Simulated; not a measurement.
## Scan of [Cl···H···CN], doublet

Starting geometry:

```xyz
4

Cl    0.0000    0.0000   -2.1252
H     0.0000    0.0000   -0.8464
N     0.0000    0.0000    2.0659
C     0.0000    0.0000    0.9058
```

From there H2 is moved from one fragment to the other while all else, the fragments' distance too, stays fixed, so the hump isn't the reaction's barrier; atoms are numbered as listed. Energies are in kJ/mol, counted from the starting geometry at the same level.

Basis cc-pVDZ. Only valence electrons are correlated (noble-gas cores frozen). Prefix R: restricted or restricted open-shell reference; prefix U: unrestricted.

Unrestricted rows (U) aren't spin-pure: their determinants' ⟨S²⟩ exceeds S(S+1) by up to 0.37, so they mix in states of higher spin, at the starting point too. Coupled cluster chose its determinant by trial CCSD, here up to 0.15 eV above the lowest Hartree–Fock solution of its kind. The reference follows the lowest state, whose symmetry changes from Σ⁺ or Δ to Π between 1.752 and 1.941.

Full CI isn't at hand for all of this; UCCSDT(Q) serves as the reference, and is uncertain by about the last step of the cluster series. The frozen core follows each run's orbitals, which can shift R against U totals by a few meV.

```tsv
distance Cl1-H2 (Å)	UCCSDT(Q)	error UCCSD	error RCCSD(T)	error UCCSD(T)	error BCCD(T)	error UCCSDT	error RCCSDT(Q)
1.279	0.0	0.0	0.0	0.0	0.0	0.0	0.0
1.373	2.2	1.2	-0.2	-0.1	0.0	0.1	-0.2
1.563	7.8	0.0	-1.5	-2.1	-0.9	-0.3	-0.8
1.752	-45.9	-8.2	-2.9	-6.2	-2.6	-1.4	-1.0
1.941	-99.5	-13.5	-3.8	-8.0	-3.4	-1.9	-1.1
```

Errors are those of relative energies. In total energy the starting point itself misses UCCSDT(Q) by: UCCSD 55.0, RCCSD(T) 9.3, UCCSD(T) 13.4, BCCD(T) 8.9, UCCSDT 6.2, RCCSDT(Q) 1.2 kJ/mol.

Spread of the error over the points with a reference, to 1.941 Å (largest less smallest): RCCSDT(Q) 1.1, UCCSDT 2.0, BCCD(T) 3.4, RCCSD(T) 3.8, UCCSD(T) 8.0, UCCSD 14.8 kJ/mol.

Cost: 85 timed runs behind this (inputs of 4 atoms) took 1.2 to 45 s of wall time each (median 7.5 s), on 1 to 2 threads of AMD EPYC 7R13, plus one NVIDIA H100 GPU for 15 of the runs. Among them: BCCD(T)/cc-pVDZ (5 runs), 6.5 to 11 s each on one thread; CCSD(T)/cc-pVDZ (10 runs), 7.5 to 45 s each on one thread; CCSDT(Q)/cc-pVDZ (10 runs), 14 to 25 s each on one NVIDIA H100 GPU, with 2 threads. Each time covers all that its run computed. The hosts and some GPUs were shared, so the times are rough. The program was a development build.
